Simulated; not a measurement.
Results of HSE06 (PAW) for fcc Ag.

The geometry comes from r²SCAN and was not relaxed again under HSE06, which leaves forces of up to 0.12 eV/Å in the slab. This unreconstructed slab of the (100) face has 6 atoms, two equal faces of 8.423 Å² each and an energy of -45561.9337 eV. A bulk cell of 2 atoms with the same orientation and in-plane k mesh has -15187.6260 eV. Energies are extrapolated to zero smearing.

Numerical settings: plane-wave cutoff 500 eV, 10×10×1 k mesh (along the axes of the cell as run), Fermi–Dirac smearing 0.1 eV, scalar-relativistic PAW data made under PBE.

Worked out: γ = (E_slab − N E_bulk per atom)/2A = [-45561.9337 − 6 × (-15187.6260/2)]/(2 × 8.423) = 0.0561 eV/Å². With 16.022 J/m² per eV/Å² this is 0.90 J/m², or 0.47 eV per surface cell and face.

Note: exact exchange on metals is sensitive to the k mesh and can open a false gap; the run warned that the count of filled bands differs between k points; the run warned that its SCF threshold was loose for the stress; the run warned that its exchange threshold was loose for the stress.

The program is an electronic-structure code.
